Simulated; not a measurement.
Consider the substitution at a C–C bond: `CC1(S)C=N1` + H–F → `FC1(S)C=N1` + CH₄.

Isolated molecules relaxed with PBE0-D4/def2-TZVP; ΔE leaves out vibrations. CCSD(T)/CBS is the MP2 limit (def2-TZVPP, def2-QZVPP) plus CCSD(T) − MP2 in def2-TZVPP, frozen cores. This one scheme is used for every species. Functionals use def2-TZVPP. B3LYP here is the variant with VWN-RPA as its local correlation; programs differ in this. One conformer a species, not always the lowest.

| level | ΔE (kJ/mol) |
| --- | --- |
| PBE0-D4 | 22.3 |
| B3LYP | 8.6 |
| CCSD/def2-TZVPP | 28.4 |
| CCSD(T)/def2-TZVPP | 30.5 |

Question: What does CCSD(T)/CBS give? (Estimate.)

Answer: the program gave: +35.7 kJ/mol. The listed levels differ from it by -13.4, -27.1, -7.3, -5.2 kJ/mol.

Largest T1 diagnostic among the species: 0.012.

The D4 term adds +8.2 kJ/mol with B3LYP and +4.5 kJ/mol with PBE0; it sums over pairs of atoms, weighted by their polarisabilities, and B3LYP, whose exchange is more repulsive, gets the larger term. In def2-TZVPP, CCSD(T) changes the Hartree–Fock value by +22.7 kJ/mol (the triples alone add +2.1 kJ/mol) and MP2 changes it by +34.1 kJ/mol. From PBE to PBE0 (25 % exact exchange), in def2-TZVPP and without D4, ΔE moves by +4.7 kJ/mol.

CCSD(T)/CBS has its own doubt, a few kJ/mol and more with outer-core shells, so smaller differences from it don't rank the levels.

Wall-clock times of runs on species here (2 to 10 atoms): PBE0-D4/def2-TZVPP single point (4 runs), 0.15 to 3.2 s each; CCSD(T)/def2-TZVPP single point (4 runs), 0.25 to 95 s each. They ran on 2 to 4 threads of Arm Neoverse V1 or Arm Neoverse V2 (where recorded). Some hosts were shared, so the times are rough. The program was a development build.
